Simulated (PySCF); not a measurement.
C3H3NO.
Structure used (GFN2-xTB), in Å, numbered top down from 1:
```
atom  x, y, z in Å
C1     0.0149    0.7791    0.0018
C2     1.0848   -0.1453    0.0361
N3     0.6394   -1.3692    0.0127
O4    -0.7073   -1.3038   -0.0373
C5    -1.0849   -0.0243   -0.0435
H6     0.0612    1.8470    0.0094
H7     2.1374    0.0471    0.0769
H8    -2.1364    0.1787   -0.0807
```

The calculation used TDDFT CAM-B3LYP/def2-SVPD, vertical, gas phase, core orbitals frozen in the response in PySCF.

Ground-to-excited transition dipoles (e·a0, same axes as the geometry; the sign carries no meaning), for the states with f of 0.002 or more among the lowest 8:

| state | E (eV) | μx | μy | μz |
| --- | --- | --- | --- | --- |
| S1 | 6.476 | -0.011 | 0.000 | 0.185 |
| S2 | 6.664 | 0.831 | -0.242 | 0.030 |
| S3 | 7.356 | -0.034 | 0.384 | 0.001 |
| S4 | 7.597 | -0.012 | -0.003 | 0.353 |
| S5 | 8.352 | -0.004 | -0.001 | 0.131 |
| S6 | 8.584 | -0.011 | 0.000 | 0.297 |
| S8 | 8.712 | -0.436 | -1.167 | -0.021 |

Q: Work out the oscillator strengths.

A: f = (2/3) ΔE |μ|² with ΔE in hartree (27.2114 eV).

```csv
state,|μ|² (au),|μ| (D),f
S1,0.034,0.47,0.005
S2,0.750,2.20,0.122
S3,0.149,0.98,0.027
S4,0.125,0.90,0.023
S5,0.017,0.33,0.004
S6,0.088,0.75,0.019
S8,1.552,3.17,0.331
```

Q: The point group is Cs. Which irreducible representation does each state belong to?

A: Polarised normal to the mirror plane, so A″: S1, S4, S5 and S6. Polarised in the mirror plane, so A′: S2, S3 and S8.

Q: Which bond between heavy atoms lies closest to the direction of the S8 transition dipole?

A: C2–N3, at 1° from it; next C1–C5 at 33°.

Q: What angle do the transition dipoles of S6 and S8 make?

A: |cos θ| = |μa·μb| / (|μa| |μb|) = 0.00, so θ ≈ 90° (taken between 0 and 90°, since the signs are arbitrary).

Q: How is the summed strength of these states shared among x, y and z?

A: (2/3) Σ ΔE μα² gives 0.154 for x, 0.327 for y and 0.051 for z, 0.531 in all.

Q: What peak molar absorption coefficient would the strongest computed level give as a lone Gaussian band 0.4 eV wide at half height?

A: ε(max) = 2.175×10⁸ f / FWHM, with the width in cm⁻¹. S8: 2.175×10⁸ × 0.3314 / 3226 ≈ 22000 L mol⁻¹ cm⁻¹.

Run time: the TDDFT CAM-B3LYP/def2-SVPD run behind this (8 atoms in its input) needed 10 s on one thread (processor not recorded).
